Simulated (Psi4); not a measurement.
**[CH3]− (SMILES [CH3-]) at TPSS/cc-pVDZ (sweep point 4)**

What is the vertical ionisation energy of [CH3]− at TPSS/cc-pVDZ (sweep point 4)? Input form: a Python script.

Program for the calculation: Psi4 1.11.

4 further runs of the same task are left out: 4 set aside as unsound or not needed.

## Step 1: The structure to begin with

The species is [CH3]− (4 atoms), meant as a singlet with charge -1. As SMILES, `[CH3-]`. The coordinates come from a GFN2-xTB relaxation.

Bond lengths: C1–H2 1.146 Å, C1–H3 1.147 Å, C1–H4 1.146 Å. Angles: H2–C1–H3 101.8°, H2–C1–H4 101.8°, H3–C1–H4 101.8°.

## Step 2: A single-point energy at TPSS/cc-pVDZ (sweep point 4)

Input file job.py:

```python
import psi4

psi4.set_memory(1600000000)
psi4.set_num_threads(1)
psi4.core.set_output_file('psi4.out', False)

m = psi4.geometry("""
-1 1
C     -0.31312762    -0.33194929     0.55903768
H      0.26862457     1.73148046     0.86925512
H     -1.48564599    -0.19365913    -1.25808517
H      1.53014904    -1.20587203    -0.17022653
units bohr
symmetry c1
""")

options = {'puream': True, 'scf_type': 'pk', 'dft_radial_points': 99, 'dft_spherical_points': 590, 'd_convergence': 1e-05, 'e_convergence': 1e-05}
psi4.set_options(options)

e_tot, wfn = psi4.energy("tpss/cc-pVDZ", return_wfn=True)
print(f'total energy {e_tot:.8f} hartree = {e_tot * 27.211386:.5f} eV')
```

Launch:

```bash
$ python job.py
```

psi4.out:

```text
[...]
  Running in c1 symmetry.
[...]
  Nuclear repulsion =    9.200516218989943
[...]
  Multiplicity = 1
[...]
  Nalpha       = 5
  Nbeta        = 5
[...]
    Number of basis functions: 29
[...]
   @RKS iter   1:   -39.41335697076100   -2.01524e-02   2.83728e-02 DIIS/ADIIS
[...]
   @RKS iter   7:   -39.81165949024126   -5.18279e-09   3.32971e-07 DIIS
[...]
    Orbital Energies [Eh]
    ---------------------
    Doubly Occupied:
       1A     -9.666139     2A     -0.287826     3A     -0.024593
       4A     -0.024498     5A      0.151768
[...]
  @RKS Final Energy:   -39.81165949024126
   => Energetics <=
    Nuclear Repulsion Energy =              9.2005162189899430
    One-Electron Energy =                 -73.7123154248840677
    Two-Electron Energy =                  31.4078730746736383
    DFT Exchange-Correlation Energy =      -6.7077333590207813
    Empirical Dispersion Energy =           0.0000000000000000
    VV10 Nonlocal Energy =                  0.0000000000000000
    Total Energy =                        -39.8116594902412615
[...]
 Multipole Moments:
 ------------------------------------------------------------------------------------
     Multipole            Electronic (a.u.)      Nuclear  (a.u.)        Total (a.u.)
 ------------------------------------------------------------------------------------
 L = 1.  Multiply by 2.5417464519 to convert [e a0] to [Debye]
 Dipole X            :         -0.3069072            0.4963071            0.1893999
 Dipole Y            :         -0.3252887            0.5261394            0.2008507
 Dipole Z            :          0.5487424           -0.8860819           -0.3373395
 Magnitude           :                                                    0.4359029
[...]
```

The script printed:

```text
total energy -39.81165949 hartree = -1083.33043 eV
```

Wall time 9.6 s (1 thread of Intel Xeon Platinum 8375C at 2.90GHz (Ice Lake), shared host); peak memory 0.73 GiB.

## Step 3: Doublet neutral CH3, same level

Input file calc.py:

```python
import psi4

psi4.set_memory('1600 MB')
psi4.set_num_threads(1)
psi4.core.set_output_file('output.dat', False)

geom = psi4.geometry("""
0 2
C     -0.31312762    -0.33194929     0.55903768
H      0.26862457     1.73148046     0.86925512
H     -1.48564599    -0.19365913    -1.25808517
H      1.53014904    -1.20587203    -0.17022653
units au
symmetry c1
""")

psi4.set_options({
    'basis': 'cc-pVDZ',
    'reference': 'uks',
    'puream': True,
    'scf_type': 'pk',
    'dft_radial_points': 99,
    'dft_spherical_points': 590,
    'd_convergence': 1e-05,
    'e_convergence': 1e-05,
    'maxiter': 100,
})

E = psi4.energy("tpss")
print(f'total energy {E:.8f} hartree = {E * 27.211386:.5f} eV')
```

Launch:

```bash
$ python calc.py
```

output.dat:

```text
[...]
  Running in c1 symmetry.
[...]
  Nuclear repulsion =    9.200516218989943
[...]
  Multiplicity = 2
[...]
  Nalpha       = 5
  Nbeta        = 4
[...]
    Number of basis functions: 29
[...]
   @UKS iter   1:   -39.70434107014729   -3.11137e-01   1.52269e-02 DIIS/ADIIS
[...]
   @UKS iter   7:   -39.82018519743230   -2.78643e-07   8.65217e-07 DIIS
[...]
   @S^2 Observed:                7.533195638E-01
[...]
    Orbital Energies [Eh]
    ---------------------
    Alpha Occupied:
       1A    -10.039639     2A     -0.630081     3A     -0.345660
       4A     -0.345560     5A     -0.251329
    Alpha Virtual:
       6A      0.057754     7A      0.106812     8A      0.106884
       9A      0.395874    10A      0.395951    11A      0.441605
      12A      0.591456    13A      0.592337    14A      0.592417
      15A      0.851159    16A      0.885506    17A      0.885634
      18A      1.192217    19A      1.409337    20A      1.515542
      21A      1.515642    22A      1.597000    23A      1.597287
      24A      1.946773    25A      1.976277    26A      1.976411
[...]
  @UKS Final Energy:   -39.82018519743230
   => Energetics <=
    Nuclear Repulsion Energy =              9.2005162189899430
    One-Electron Energy =                 -70.7011327563208027
    Two-Electron Energy =                  28.1315788019795221
    DFT Exchange-Correlation Energy =      -6.4511474620809688
    Empirical Dispersion Energy =           0.0000000000000000
    VV10 Nonlocal Energy =                  0.0000000000000000
    Total Energy =                        -39.8201851974323020
[...]
 Multipole Moments:
 ------------------------------------------------------------------------------------
     Multipole            Electronic (a.u.)      Nuclear  (a.u.)        Total (a.u.)
 ------------------------------------------------------------------------------------
 L = 1.  Multiply by 2.5417464519 to convert [e a0] to [Debye]
 Dipole X            :         -0.3787640            0.4963071            0.1175431
 Dipole Y            :         -0.4015498            0.5261394            0.1245897
 Dipole Z            :          0.6765546           -0.8860819           -0.2095273
 Magnitude           :                                                    0.2706301
[...]
```

The script printed:

```text
total energy -39.82018520 hartree = -1083.56243 eV
```

Wall time 16 s (1 thread of Intel Xeon Platinum 8375C at 2.90GHz (Ice Lake), shared host); peak memory 0.73 GiB.

## Step 4: Summary of results

At TPSS/cc-pVDZ (sweep point 4):

| quantity | value |
| --- | --- |
| singlet [CH3]−: total energy | -39.81166 Eh |
| singlet [CH3]−: HOMO energy | 4.13 eV |
| singlet [CH3]−: LUMO energy | 8.18 eV |
| singlet [CH3]−: HOMO–LUMO gap (to an unbound level, set by the basis) | 4.05 eV |
| doublet neutral CH3: total energy | -39.82019 Eh |
| doublet neutral CH3: dipole moment | 0.69 D |
| doublet neutral CH3: HOMO energy (highest over α and β) | -6.84 eV |
| doublet neutral CH3: LUMO energy (lowest over α and β) | -3.43 eV |
| doublet neutral CH3: ⟨S²⟩ | 0.753 |
| vertical detachment energy (to the doublet neutral) | -0.232 eV |

**Reading.** The species is unbound against losing an electron at this level, by 0.23 eV (−5.3 kcal/mol); missing correlation or diffuse functions can give that sign where the real anion is bound. The HOMO (singlet [CH3]−) lies at positive energy, 4.13 eV, as semi-local functionals often give for anions; only total energies tell whether the electron is bound.
